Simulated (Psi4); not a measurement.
# C2H2FS− (SMILES C=C(F)[S-]): TPSSh/6-311+G(d,p)

Aim: the energy change on altering one bond length of C2H2FS− at TPSSh/6-311+G**, from 2 runs. 

The results are computed with Psi4 1.11.

2 further runs of the same task are left out: 2 set aside as unsound or not needed.

### Step 1. The molecule

The species is C2H2FS− (6 atoms), meant as a singlet with charge -1. As SMILES, `C=C(F)[S-]`. The shape is that of a GFN2-xTB optimisation.

Bond lengths: C1–C2 1.339 Å, C2–F3 1.399 Å, C2–S4 1.684 Å, C1–H5 1.074 Å, C1–H6 1.079 Å. Angles: C1–C2–F3 114.8°, C1–C2–S4 129.1°, F3–C2–S4 116.1°, C2–C1–H5 120.2°, C2–C1–H6 121.5°, H5–C1–H6 118.3°.

### Step 2. A single-point energy at TPSSh/6-311+G(d,p)

c2h2fs.in

```
memory 1.6 GB

molecule system {
  -1 1
  C
  C 1 1.339461
  F 2 1.398637 1 114.82141
  S 2 1.68394 1 129.06943 3 179.99768
  H 1 1.074061 2 120.1671 3 179.99165
  H 1 1.078551 5 118.33511 2 179.99807
  symmetry c1
  no_reorient
  no_com
}

set basis 6-311+G**
set reference rks
set puream true
set e_convergence 1e-09
set d_convergence 1e-08
set scf_type pk
set dft_radial_points 99
set dft_spherical_points 590

result, w = energy("tpssh", return_wfn=True)
oeprop(w, "QUADRUPOLE", "WIBERG_LOWDIN_INDICES", "MAYER_INDICES", title="TPSSH")
```

Command:

```bash
$ psi4 c2h2fs.in c2h2fs.out -n 1
```

c2h2fs.out:

```text
[...]
  Running in c1 symmetry.
[...]
  Nuclear repulsion =  142.551973050027414
[...]
  Multiplicity = 1
[...]
  Nalpha       = 20
  Nbeta        = 20
[...]
    Number of basis functions: 108
[...]
   @RKS iter   1:  -575.10067402733500   -1.10143e-01   8.93915e-03 DIIS/ADIIS
[...]
   @RKS iter  13:  -575.55839685746253   -4.43379e-12   5.37249e-09 DIIS
[...]
    Orbital Energies [Eh]
    ---------------------
    Doubly Occupied:
       1A    -88.454803     2A    -24.409066     3A    -10.019546
       4A     -9.910256     5A     -7.610823     6A     -5.562577
       7A     -5.555381     8A     -5.553987     9A     -0.992808
      10A     -0.576507    11A     -0.470417    12A     -0.359777
      13A     -0.276727    14A     -0.250498    15A     -0.242114
      16A     -0.193447    17A     -0.139485    18A     -0.092677
      19A     -0.014421    20A      0.003512
[...]
  @RKS Final Energy:  -575.55839685746253
   => Energetics <=
    Nuclear Repulsion Energy =            142.5519730500274136
    One-Electron Energy =               -1085.2666910897123671
    Two-Electron Energy =                 410.5158057519761883
    DFT Exchange-Correlation Energy =     -43.3594845697538105
    Empirical Dispersion Energy =           0.0000000000000000
    VV10 Nonlocal Energy =                  0.0000000000000000
    Total Energy =                       -575.5583968574625260
[...]
 Multipole Moments:
 ------------------------------------------------------------------------------------
     Multipole            Electronic (a.u.)      Nuclear  (a.u.)        Total (a.u.)
 ------------------------------------------------------------------------------------
 L = 1.  Multiply by 2.5417464519 to convert [e a0] to [Debye]
 Dipole X            :          0.0000452           -0.0000504           -0.0000053
 Dipole Y            :         -1.7088574            1.0202764           -0.6885809
 Dipole Z            :          3.7911343           -4.3851380           -0.5940037
 Magnitude           :                                                    0.9093867
 L = 2.  Multiply by 1.3450342976 to convert [e a0^2] to [Debye ang]
 Quadrupole XX       :        -27.5134427            0.0000002          -27.5134425
 Quadrupole XY       :         -0.0027910            0.0024613           -0.0003298
[...]
```

Run time: 61 s. Hardware: 1 thread of Intel Xeon Platinum 8259CL at 2.50GHz (Skylake/Cascade Lake), shared host; peak memory 0.59 GiB.

### Step 3. The distorted shape: energy and forces at TPSSh/6-311+G(d,p)

job.py

```python
import psi4

psi4.set_memory(1600000000)
psi4.set_num_threads(1)
psi4.set_output_file('output.dat', False)

molecule = psi4.geometry("""
-1 1
C
C 1 1.339461
F 2 1.398637 1 114.82141
S 2 1.68394 1 129.06943 3 179.99768
H 1 1.2352 2 120.16709 3 179.99164
H 1 1.078551 5 118.33512 2 179.99806
units angstrom
symmetry c1
no_reorient
no_com
""")

psi4.set_options({
    'basis': '6-311+G**',
    'reference': 'rks',
    'puream': True,
    'e_convergence': 1e-09,
    'd_convergence': 1e-08,
    'scf_type': 'pk',
    'dft_radial_points': 99,
    'dft_spherical_points': 590,
})

result, w = psi4.gradient("tpssh", molecule=molecule, return_wfn=True)
psi4.oeprop(w, "DIPOLE", "MAYER_INDICES", "WIBERG_LOWDIN_INDICES", title="TPSSH")
print('gradient / Eh bohr^-1')
print(result.np.round(6))
print(f'energy = {w.energy():.10f} Eh')
```

Command:

```bash
$ python job.py
```

output.dat:

```text
[...]
  Running in c1 symmetry.
[...]
  Nuclear repulsion =  141.927483291983009
[...]
  Multiplicity = 1
[...]
  Nalpha       = 20
  Nbeta        = 20
[...]
    Number of basis functions: 108
[...]
   @RKS iter   1:  -575.10115970285631   -1.42957e-01   8.77428e-03 DIIS/ADIIS
[...]
   @RKS iter  13:  -575.54676828232277   -6.48015e-12   5.64456e-09 DIIS
[...]
    Orbital Energies [Eh]
    ---------------------
    Doubly Occupied:
       1A    -88.454982     2A    -24.411554     3A    -10.021418
       4A     -9.927281     5A     -7.611004     6A     -5.562789
       7A     -5.555567     8A     -5.554130     9A     -0.995039
      10A     -0.575238    11A     -0.468122    12A     -0.355205
      13A     -0.276930    14A     -0.244070    15A     -0.243573
      16A     -0.184032    17A     -0.140789    18A     -0.093901
      19A     -0.014226    20A      0.002883
[...]
  @RKS Final Energy:  -575.54676828232277
   => Energetics <=
    Nuclear Repulsion Energy =            141.9274832919830089
    One-Electron Energy =               -1084.0170780013327203
    Two-Electron Energy =                 409.8536348584698317
    DFT Exchange-Correlation Energy =     -43.3108084314428510
    Empirical Dispersion Energy =           0.0000000000000000
    VV10 Nonlocal Energy =                  0.0000000000000000
    Total Energy =                       -575.5467682823227733
[...]
  -Total Gradient:
     Atom            X                  Y                   Z
    ------   -----------------  -----------------  -----------------
       1        0.000010814738    -0.051019527609     0.048587380316
       2       -0.000001365965    -0.009641309838    -0.002225815085
       3       -0.000002571202     0.007472740451    -0.000415901699
       4        0.000002495831    -0.009865851202    -0.014949644588
       5       -0.000012380406     0.059604329227    -0.035499253918
       6        0.000003007530     0.003427978089     0.004493647741
[...]
 Multipole Moments:
 ------------------------------------------------------------------------------------
     Multipole            Electronic (a.u.)      Nuclear  (a.u.)        Total (a.u.)
 ------------------------------------------------------------------------------------
 L = 1.  Multiply by 2.5417464519 to convert [e a0] to [Debye]
 Dipole X            :          0.0000658           -0.0000694           -0.0000036
 Dipole Y            :         -1.8674700            1.1491329           -0.7183371
 Dipole Z            :          3.8971149           -4.4600350           -0.5629201
 Magnitude           :                                                    0.9126266
[...]
```

Standard output:

```text
gradient / Eh bohr^-1
[[ 1.1000e-05 -5.1020e-02  4.8587e-02]
 [-1.0000e-06 -9.6410e-03 -2.2260e-03]
 [-3.0000e-06  7.4730e-03 -4.1600e-04]
 [ 2.0000e-06 -9.8660e-03 -1.4950e-02]
 [-1.2000e-05  5.9604e-02 -3.5499e-02]
 [ 3.0000e-06  3.4280e-03  4.4940e-03]]
energy = -575.5467682823 Eh
```

It took 70 s on 1 thread of Intel Xeon Platinum 8259CL at 2.50GHz (Skylake/Cascade Lake), shared host; peak memory 0.6 GiB.

### Step 4. Summary of results

At TPSSh/6-311+G**:

| quantity | value |
| --- | --- |
| first shape: total energy | -575.55840 Eh |
| first shape: HOMO energy | 0.10 eV |
| first shape: LUMO energy | 3.89 eV |
| first shape: HOMO–LUMO gap (to an unbound level, set by the basis) | 3.80 eV |
| distorted shape: total energy | -575.54677 Eh |
| distorted shape: HOMO energy | 0.08 eV |
| distorted shape: LUMO energy | 3.85 eV |
| distorted shape: HOMO–LUMO gap (to an unbound level, set by the basis) | 3.77 eV |
| distorted shape: largest force on an atom | 3.623 eV/Å |
| energy change with the C1–H5 bond stretched from 1.074 to 1.235 Å | 0.316 eV |

What this shows: With the C1–H5 bond stretched from 1.074 to 1.235 Å the energy rises by 0.32 eV (7.3 kcal/mol). The first shape isn't relaxed at this level, so the change isn't measured from a minimum. The HOMO (first shape) lies at positive energy, 0.10 eV; only total energies tell whether the electron is bound. The HOMO (distorted shape) lies at positive energy, 0.08 eV; only total energies tell whether the electron is bound.
